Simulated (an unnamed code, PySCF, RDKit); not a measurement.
Complex: H2S (SMILES S) (first 3 atoms) with H2S (SMILES S); geometry from B3LYP-D3(BJ)/def2-TZVP, rigid monomers moved along the line of their centres of mass till S1···H5 is 2.44 Å.
(charge 0, multiplicity 1):
```xyz
6

S     -0.5316    -0.1702    -0.0467
H      0.1357     0.9816    -0.2242
H      0.5117    -0.9104    -0.4554
S      0.9854    -0.4252     3.4054
H      0.3316    -0.3335     2.2308
H     -0.0951    -0.9030     4.0425
```

Monomers are frozen at their geometry in the pair; levels with a basis set take the counterpoise correction. Rows marked so take none.

Frozen-core correlation. CBS(a, b) extrapolates the correlation energy as X⁻³ and adds the Hartree–Fock energy of set b. Rows in STO-3G carry no dispersion term and start afresh at each structure.

Programs: the unnamed code with Gaussian orbitals; PySCF for STO-3G rows, the dispersion terms; RDKit for the force fields. Each number belongs to the level named beside it.

```json
[
 {"level": "MMFF94", "interaction energy (kcal/mol)": "-0.82"},
 {"level": "HF/STO-3G (no counterpoise)", "interaction energy (kcal/mol)": "-0.05"},
 {"level": "r2SCAN-D3(BJ)/def2-TZVPPD", "interaction energy (kcal/mol)": "-1.38"},
 {"level": "B3LYP/def2-TZVPPD", "interaction energy (kcal/mol)": "0.09"},
 {"level": "B3LYP-D4/def2-TZVPPD", "interaction energy (kcal/mol)": "-1.30"},
 {"level": "PBE0-D4/def2-TZVPPD", "interaction energy (kcal/mol)": "-1.73"},
 {"level": "MP2/aug-cc-pV(D+d)Z", "interaction energy (kcal/mol)": "-0.49"},
 {"level": "CCSD/aug-cc-pV(D+d)Z", "interaction energy (kcal/mol)": "(withheld)"},
 {"level": "MP2/CBS(aug-cc-pV(T+d)Z, aug-cc-pV(Q+d)Z) + ΔCCSD(T)/aug-cc-pV(T+d)Z", "interaction energy (kcal/mol)": "(withheld)"}
]
```

Q: What belongs in the gaps?

A: 
- CCSD/aug-cc-pV(D+d)Z, interaction energy (kcal/mol): 0.36
- MP2/CBS(aug-cc-pV(T+d)Z, aug-cc-pV(Q+d)Z) + ΔCCSD(T)/aug-cc-pV(T+d)Z, interaction energy (kcal/mol): -0.95
